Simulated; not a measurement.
Basis-set extrapolation for C₅H₈O, SMILES `C=CC1(C)CO1` (PBE0-D4/def2-TZVP geometry, frozen core, the Gaussian-basis code of the program). Multiplicity 1, RHF reference.

```json
{"": "HF", "def2-TZVPP": "-268.896712", "def2-QZVPP": "-268.909003"}
{"": "MP2 correlation", "def2-TZVPP": "-1.063036", "def2-QZVPP": "-1.133887"}
{"": "CCSD(T) correlation", "def2-TZVPP": "-1.152115", "def2-QZVPP": "not run"}
```

Energies in hartree. Use E(X) = E(∞) + A·exp(−7.88·√X) for Hartree–Fock and E(X) = E(∞) + B·X^(−2.97) for correlation, with X = 3 and 4, and add CCSD(T) minus MP2 of the smaller set to the MP2 limit.

Question: What is the CCSD(T) energy at the basis-set limit?

Answer: HF limit: -268.909003 + (-0.012291) × 0.13774 = -268.91070. MP2 limit: -1.133887 + (-0.070851) × 0.74074 = -1.18637. Higher-order term: -1.152115 − (-1.063036) = -0.08908. Total: -270.18615 hartree, 360.5 kJ/mol below CCSD(T)/def2-TZVPP.

Wall-clock times of runs on this molecule (14 atoms): PBE0-D4/def2-TZVPP single point, 3 s; CCSD(T)/def2-TZVPP single point, 7.9 min. They ran on 4 threads of Intel Xeon Platinum 8375C. The hosts were shared, and the program was a development build.
